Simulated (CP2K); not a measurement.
**C4H6 (1,3-butadiene): PM3**

Aim: the vertical ionisation energy of C4H6 (1,3-butadiene) at PM3, from 2 runs. 

The results are computed with CP2K 2026.2.

3 further runs of the same task are left out: 3 set aside as unsound or not needed.

## (1) The molecule

C4H6 has 10 atoms, charge 0, and is taken as a singlet. As SMILES, `C=CC=C`. Geometry: relaxed at PBE0-D4/def2-TZVP. This is one conformer, not always the lowest.

Bond lengths: C1–C2 1.332 Å, C2–C3 1.448 Å, C3–C4 1.332 Å, C1–H5 1.085 Å, C1–H6 1.083 Å, C2–H7 1.088 Å, C3–H8 1.088 Å, C4–H9 1.085 Å, C4–H10 1.083 Å. Some angles: C1–C2–C3 124.1°, C2–C3–C4 124.0°, C1–C2–H7 119.5°, C3–C2–H7 116.4°, C2–C1–H5 121.2°, C2–C1–H6 121.7°, C2–C3–H8 116.4°, C4–C3–H8 119.5°, C3–C4–H9 121.2°, C3–C4–H10 121.7°.

## (2) A single-point energy at PM3

molecule.pdb

```
HETATM    1 C    MOL A   1      -1.239   0.817  -1.071  1.00  0.00           C
HETATM    2 C    MOL A   1      -0.552   0.453   0.011  1.00  0.00           C
HETATM    3 C    MOL A   1       0.569  -0.464  -0.010  1.00  0.00           C
HETATM    4 C    MOL A   1       1.255  -0.828   1.072  1.00  0.00           C
HETATM    5 H    MOL A   1      -0.985   0.433  -2.054  1.00  0.00           H
HETATM    6 H    MOL A   1      -2.072   1.506  -1.011  1.00  0.00           H
HETATM    7 H    MOL A   1      -0.831   0.855   0.983  1.00  0.00           H
HETATM    8 H    MOL A   1       0.848  -0.865  -0.982  1.00  0.00           H
HETATM    9 H    MOL A   1       1.001  -0.444   2.055  1.00  0.00           H
HETATM   10 H    MOL A   1       2.089  -1.517   1.012  1.00  0.00           H
END
```

qs.inp

```
&global
  project qs
  run_type ENERGY
  print_level MEDIUM
&end global
&force_eval
  method QUICKSTEP
  &dft
    charge 0
    multiplicity 1
    &qs
      method PM3
      eps_default 1.0E-10
      &se
        &coulomb
          cutoff [angstrom] 50
          rc_range [angstrom] 0
        &end coulomb
        &exchange
          cutoff [angstrom] 50
          rc_range [angstrom] 0
        &end exchange
      &end se
    &end qs
    &poisson
      periodic NONE
      poisson_solver ANALYTIC
    &end poisson
    &scf
      scf_guess ATOMIC
      eps_scf 1.0E-07
      max_scf 80
      added_mos 2
      &diagonalization
        algorithm STANDARD
      &end diagonalization
      &mixing
        method DIRECT_P_MIXING
        alpha 0.4
      &end mixing
    &end scf
    &print
      &moments
        periodic F
        reference COM
        max_moment 1
      &end moments
      &mo ON
        energies T
        occupation_numbers T
        ndigits 6
        &each
          qs_scf 0
        &end each
        add_last NUMERIC
      &end mo
      &hirshfeld OFF
      &end hirshfeld
    &end print
  &end dft
  &subsys
    &cell
      abc [angstrom] 16.2 15 16.1
      periodic NONE
    &end cell
    &topology
      coord_file_name molecule.pdb
      coord_file_format PDB
      conn_file_format OFF
      &center_coordinates
      &end center_coordinates
    &end topology
  &end subsys
&end force_eval
```

Run with:

```sh
$ OMP_NUM_THREADS=1 cp2k.psmp -i qs.inp > qs.out 2>&1
```

Log:

```text
CP2K| version string:                                       CP2K version 2026.2
[...]
 GLOBAL| Method name                                                        CP2K
[...]
 GLOBAL| Run type                                                         ENERGY
[...]
                             - Atoms:                                         10
[...]
                             - Spherical basis functions:                     22
[...]
 Number of electrons:                                                         22
[...]
     1 P_Mix/Diag. 0.40E+00    0.0     0.71245360       -14.0123250738 -1.40E+01
[...]
    15 DIIS/Diag.  0.38E-07    0.0     0.00000009       -20.7704413732 -5.33E-14
  *** SCF run converged in    15 steps ***
  Core-core repulsion energy [eV]:                           1280.91376869825990
  Core Hamiltonian energy [eV]:                              -840.15493620076097
  Two-electron integral energy [eV]:                        -2011.90257114651649
  Electronic energy [eV]:                                   -1846.10622177401910
  Total energy [eV]:                                         -565.19245307575932
  Atomic reference energy [eV]:                               566.55769702578766
  Heat of formation [kcal/mol]:                                31.48327590625316
[...]
 SE_DIPOLE| Moment [Debye]         -0.00084065      -0.00044786      -0.00019352
 SE_DIPOLE| Derivative [a.u.]       0.00000000       0.00000000       0.00000000
 ENERGY| Total FORCE_EVAL ( QS ) energy [hartree]            -20.770441373182209
[...]
```

It took 0.2 s on 1 thread of Arm Neoverse V2, shared host.

## (3) The doublet cation, same level

molecule.pdb is that of step 2.

job.inp

```
&GLOBAL
   PROJECT_NAME job
   RUN_TYPE ENERGY
   PRINT_LEVEL MEDIUM
&END GLOBAL

&FORCE_EVAL
   METHOD Quickstep
   &DFT
      CHARGE 1
      MULTIPLICITY 2
      SPIN_POLARIZED T
      &QS
         METHOD PM3
         EPS_DEFAULT 1.0E-10
         &SE
            &COULOMB
               CUTOFF [angstrom] 50
               RC_RANGE [angstrom] 0
            &END COULOMB
            &EXCHANGE
               CUTOFF [angstrom] 50
               RC_RANGE [angstrom] 0
            &END EXCHANGE
         &END SE
      &END QS
      &POISSON
         PERIODIC NONE
         POISSON_SOLVER ANALYTIC
      &END POISSON
      &SCF
         SCF_GUESS ATOMIC
         EPS_SCF 1.0E-07
         MAX_SCF 80
         ADDED_MOS 2
         &DIAGONALIZATION
            ALGORITHM STANDARD
         &END DIAGONALIZATION
         &MIXING
            METHOD DIRECT_P_MIXING
            ALPHA 0.4
         &END MIXING
      &END SCF
      &PRINT
         &MOMENTS
            PERIODIC F
            REFERENCE COM
            MAX_MOMENT 1
         &END MOMENTS
         &MO ON
            ENERGIES T
            OCCUPATION_NUMBERS T
            NDIGITS 6
            &EACH
               QS_SCF 0
            &END EACH
            ADD_LAST NUMERIC
         &END MO
         &HIRSHFELD OFF
         &END HIRSHFELD
      &END PRINT
   &END DFT
   &SUBSYS
      &CELL
         ABC 16.2 15 16.1
         PERIODIC NONE
      &END CELL
      &TOPOLOGY
         COORD_FILE_NAME molecule.pdb
         COORD_FILE_FORMAT PDB
         CONN_FILE_FORMAT OFF
         &CENTER_COORDINATES
         &END CENTER_COORDINATES
      &END TOPOLOGY
   &END SUBSYS
&END FORCE_EVAL
```

Run with:

```sh
$ OMP_NUM_THREADS=1 cp2k.psmp job.inp > job.out
```

Log:

```text
CP2K| version string:                                       CP2K version 2026.2
[...]
 GLOBAL| Method name                                                        CP2K
[...]
 GLOBAL| Run type                                                         ENERGY
[...]
                             - Atoms:                                         10
[...]
                             - Spherical basis functions:                     22
[...]
 Number of electrons:                                                         11
[...]
     1 P_Mix/Diag. 0.40E+00    0.0     0.35122170       -13.6267233072 -1.36E+01
[...]
    22 DIIS/Diag.  0.70E-07    0.0     0.00000006       -20.4331258206 -1.53E-13
  *** SCF run converged in    22 steps ***
  Core-core repulsion energy [eV]:                           1280.91376869825990
  Core Hamiltonian energy [eV]:                              -807.39402183004233
  Two-electron integral energy [eV]:                        -2059.06675392305397
  Electronic energy [eV]:                                   -1836.92739879156943
  Total energy [eV]:                                         -556.01363009330953
  Atomic reference energy [eV]:                               566.55769702578766
  Heat of formation [kcal/mol]:                               243.15197910404368
[...]
 SE_DIPOLE| Moment [Debye]          0.00294355      -0.00253199       0.00060302
 SE_DIPOLE| Derivative [a.u.]       0.00000000       0.00000000       0.00000000
 ENERGY| Total FORCE_EVAL ( QS ) energy [hartree]            -20.433125820587176
[...]
```

It took 0.22 s on 1 thread of Arm Neoverse V2, shared host.

## (4) Outcome

Level: PM3.

| quantity | value |
| --- | --- |
| singlet C4H6: total energy | -20.77044 Eh |
| singlet C4H6: dipole moment | 0.00 D |
| singlet C4H6: HOMO energy | -9.46 eV |
| singlet C4H6: LUMO energy | 0.23 eV |
| singlet C4H6: HOMO–LUMO gap | 9.68 eV |
| singlet C4H6: heat of formation | 31.5 kcal/mol |
| doublet cation: total energy | -20.43313 Eh |
| doublet cation: HOMO energy (highest over α and β) | -16.36 eV |
| doublet cation: LUMO energy (lowest over α and β) | -8.92 eV |
| doublet cation: heat of formation | 243.2 kcal/mol |
| vertical ionisation energy (to the doublet cation) | 9.179 eV |

In words: The vertical ionisation energy comes to 9.18 eV (886 kJ/mol).
